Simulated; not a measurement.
# Solid iodine: properties by level of theory

| level (code) | equilibrium volume per atom (Å³/atom) | band gap (eV) |
|---|---|---|
| LDA | [?] | [?] |
| PBE | 51.51 | [?] |
| PBEsol | [?] | [?] |
| HSE06 | [?] | 1.91 |

Q: Complete the blanks.

A: 
- LDA, equilibrium volume per atom (Å³/atom): 36.82
- LDA, band gap (eV): 1.03
- PBE, band gap (eV): 1.11
- PBEsol, equilibrium volume per atom (Å³/atom): 39.67
- PBEsol, band gap (eV): 1.07
- HSE06, equilibrium volume per atom (Å³/atom): 49.23

Computed values are for a static lattice. Levels without +SOC have no spin–orbit coupling; where heavier elements are present it shifts gaps, mostly down, and can invert bands.  Band gaps are at the measured cell; equilibrium volumes are relaxed at each level. Cutoffs and k meshes differ between the levels. The program's density-functional and Hartree–Fock values are scalar-relativistic unless marked +SOC, with PAW data made under PBE.

Caveats: the equilibrium volumes come from levels without a dispersion term, which matters for the spacing of layers, chains or molecules (LDA, PBE, PBEsol, HSE06). The program's density-functional and Hartree–Fock values are scalar-relativistic unless marked +SOC, with PAW data made under PBE.

The computed numbers hold no vibrational or temperature effects.
